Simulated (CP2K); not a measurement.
**PM3 run of SiNH3Cl (SMILES N[SiH]Cl)**

What is the vertical electron affinity of SiNH3Cl at PM3? 

The results are computed with CP2K 2026.2.

### Step 1. The system as given

SiNH3Cl has 6 atoms, charge 0, and is taken as a doublet. SMILES: `N[SiH]Cl`. Geometry: relaxed at GFN2-xTB. This is one conformer, not always the lowest.

Bond lengths: N1–Si2 1.727 Å, Si2–Cl3 2.035 Å, N1–H4 1.007 Å, N1–H5 1.006 Å, Si2–H6 1.456 Å. Angles: N1–Si2–Cl3 105.4°, N1–Si2–H6 107.0°, Cl3–Si2–H6 110.5°, Si2–N1–H4 119.9°, Si2–N1–H5 119.9°, H4–N1–H5 110.8°.

### Step 2. A single-point energy at PM3

mol.inp reads:

```
&GLOBAL
  PROJECT mol
  RUN_TYPE ENERGY
  PRINT_LEVEL MEDIUM
&END GLOBAL

&FORCE_EVAL
  METHOD QS
  &DFT
    MULTIPLICITY 2
    SPIN_POLARIZED T
    &QS
      METHOD PM3
      EPS_DEFAULT 1.0E-10
      &SE
        &COULOMB
          CUTOFF [angstrom] 50
          RC_RANGE [angstrom] 0
        &END COULOMB
        &EXCHANGE
          CUTOFF [angstrom] 50
          RC_RANGE [angstrom] 0
        &END EXCHANGE
      &END SE
    &END QS
    ! isolated system
    &POISSON
      PERIODIC NONE
      POISSON_SOLVER ANALYTIC
    &END POISSON
    &SCF
      SCF_GUESS ATOMIC
      EPS_SCF 1.0E-07
      MAX_SCF 30
      &OT
        MINIMIZER DIIS
        PRECONDITIONER FULL_ALL
      &END OT
      &OUTER_SCF
        EPS_SCF 1.0E-07
        MAX_SCF 5
      &END OUTER_SCF
    &END SCF
    &PRINT
      &MOMENTS
        PERIODIC F
        REFERENCE COM
        MAX_MOMENT 1
      &END MOMENTS
      &MO_CUBES
        NLUMO 3
        NHOMO -1
        WRITE_CUBE F
      &END MO_CUBES
      &HIRSHFELD OFF
      &END HIRSHFELD
    &END PRINT
  &END DFT
  ! structure
  &SUBSYS
    ! box in angstrom
    &CELL
      ABC 19.5 17.7 19.4
      PERIODIC NONE
    &END CELL
    &COORD
      N     -0.508640     0.312890    -0.656390
      Si     0.085990    -0.456920     0.770410
      Cl     1.986220    -1.032240     0.322040
      H     -0.192850     0.003820    -1.561720
      H     -1.464390     0.623750    -0.697990
      H      0.093670     0.548710     1.823650
    &END COORD
    &TOPOLOGY
      &CENTER_COORDINATES
      &END CENTER_COORDINATES
    &END TOPOLOGY
  &END SUBSYS
&END FORCE_EVAL
```

Command:

```
$ OMP_NUM_THREADS=1 cp2k.psmp -i mol.inp > mol.out 2>&1
```

Output:

```text
CP2K| version string:                                       CP2K version 2026.2
[...]
 GLOBAL| Method name                                                        CP2K
[...]
 GLOBAL| Run type                                                         ENERGY
[...]
                             - Atoms:                                          6
[...]
                             - Spherical basis functions:                     15
[...]
 Number of electrons:                                                         10
[...]
     1 OT DIIS     0.15E+00    0.0     0.17035107       -19.8495991157 -1.98E+01
[...]
     8 OT DIIS     0.15E+00    0.0     0.00000005       -22.0049013034 -2.47E-12
  *** SCF run converged in     8 steps ***
  Core-core repulsion energy [eV]:                            721.69409457812731
  Core Hamiltonian energy [eV]:                              -907.44217654817396
  Two-electron integral energy [eV]:                         -826.07146824485551
  Electronic energy [eV]:                                   -1320.47791067060166
  Total energy [eV]:                                         -598.78381609247435
  Atomic reference energy [eV]:                               597.45247319943905
  Heat of formation [kcal/mol]:                               -30.70149889797437
[...]
 SE_DIPOLE| Moment [Debye]          2.61218564      -0.95339195       0.94935265
 SE_DIPOLE| Derivative [a.u.]       0.00000000       0.00000000       0.00000000
 *** WARNING in qs_scf_post_se.F:140 :: Printing of MO cube files not ***
 *** implemented for Semi-Empirical method.                           ***
 ENERGY| Total FORCE_EVAL ( QS ) energy [hartree]            -22.004901303400771
[...]
```

It took 0.79 s on 1 thread of Arm Neoverse V1, shared host.

### Step 3. The singlet anion at the same level

calc.inp reads:

```
&force_eval
  method QS
  &dft
    charge -1
    &qs
      method PM3
      eps_default 1.0E-10
      &se
        &coulomb
          cutoff [angstrom] 50
          rc_range [angstrom] 0
        &end coulomb
        &exchange
          cutoff [angstrom] 50
          rc_range [angstrom] 0
        &end exchange
      &end se
    &end qs
    &poisson
      periodic NONE
      poisson_solver ANALYTIC
    &end poisson
    &scf
      scf_guess ATOMIC
      eps_scf 1.0E-07
      max_scf 150
      added_mos 4
      &diagonalization
        algorithm STANDARD
      &end diagonalization
      &mixing
        method DIRECT_P_MIXING
        alpha 0.4
      &end mixing
    &end scf
    &print
      &moments
        periodic F
        reference COM
        max_moment 1
      &end moments
      &mo ON
        energies T
        occupation_numbers T
        ndigits 6
        &each
          qs_scf 0
        &end each
        add_last NUMERIC
      &end mo
      &hirshfeld OFF
      &end hirshfeld
    &end print
  &end dft
  &subsys
    &cell
      abc 19.5 17.7 19.4
      periodic NONE
    &end cell
    &coord
      N     -0.508640     0.312890    -0.656390
      Si     0.085990    -0.456920     0.770410
      Cl     1.986220    -1.032240     0.322040
      H     -0.192850     0.003820    -1.561720
      H     -1.464390     0.623750    -0.697990
      H      0.093670     0.548710     1.823650
    &end coord
    &topology
      &center_coordinates
      &end center_coordinates
    &end topology
  &end subsys
&end force_eval
&global
  project calc
  run_type ENERGY
  print_level MEDIUM
&end global
```

Command:

```
$ OMP_NUM_THREADS=1 cp2k.psmp -i calc.inp -o calc.out
```

Output:

```text
CP2K| version string:                                       CP2K version 2026.2
[...]
 GLOBAL| Method name                                                        CP2K
[...]
 GLOBAL| Run type                                                         ENERGY
[...]
                             - Atoms:                                          6
[...]
                             - Spherical basis functions:                     15
[...]
 Number of electrons:                                                         20
[...]
     1 P_Mix/Diag. 0.40E+00    0.0     0.78760870       -19.0108774604 -1.90E+01
[...]
    23 DIIS/Diag.  0.53E-07    0.0     0.00000007       -22.0627408793 -8.53E-14
  *** SCF run converged in    23 steps ***
  Core-core repulsion energy [eV]:                            721.69409457812731
  Core Hamiltonian energy [eV]:                              -935.02446890720546
  Two-electron integral energy [eV]:                         -774.05467332854016
  Electronic energy [eV]:                                   -1322.05180557147560
  Total energy [eV]:                                         -600.35771099334818
  Atomic reference energy [eV]:                               597.45247319943905
  Heat of formation [kcal/mol]:                               -66.99638041759506
[...]
 SE_DIPOLE| Moment [Debye]         -1.23791325      -1.62747008       2.54529038
 SE_DIPOLE| Derivative [a.u.]       0.00000000       0.00000000       0.00000000
 ENERGY| Total FORCE_EVAL ( QS ) energy [hartree]            -22.062740879262499
[...]
```

Wall time 0.26 s (1 thread of Arm Neoverse V1, shared host).

### Step 4. Outcome

At PM3:

```
                                         quantity           value
                    doublet SiNH3Cl: total energy    -22.00490 Eh
                   doublet SiNH3Cl: dipole moment          2.94 D
               doublet SiNH3Cl: heat of formation  -30.7 kcal/mol
                      singlet anion: total energy    -22.06274 Eh
                       singlet anion: HOMO energy        -1.65 eV
                       singlet anion: LUMO energy         5.31 eV
                     singlet anion: HOMO–LUMO gap         6.97 eV
                 singlet anion: heat of formation  -67.0 kcal/mol
vertical electron affinity (to the singlet anion)        1.574 eV
```

At fixed nuclei the extra electron is bound by 1.57 eV (36 kcal/mol). A minimal valence basis can't be trusted even for the sign of an electron affinity.
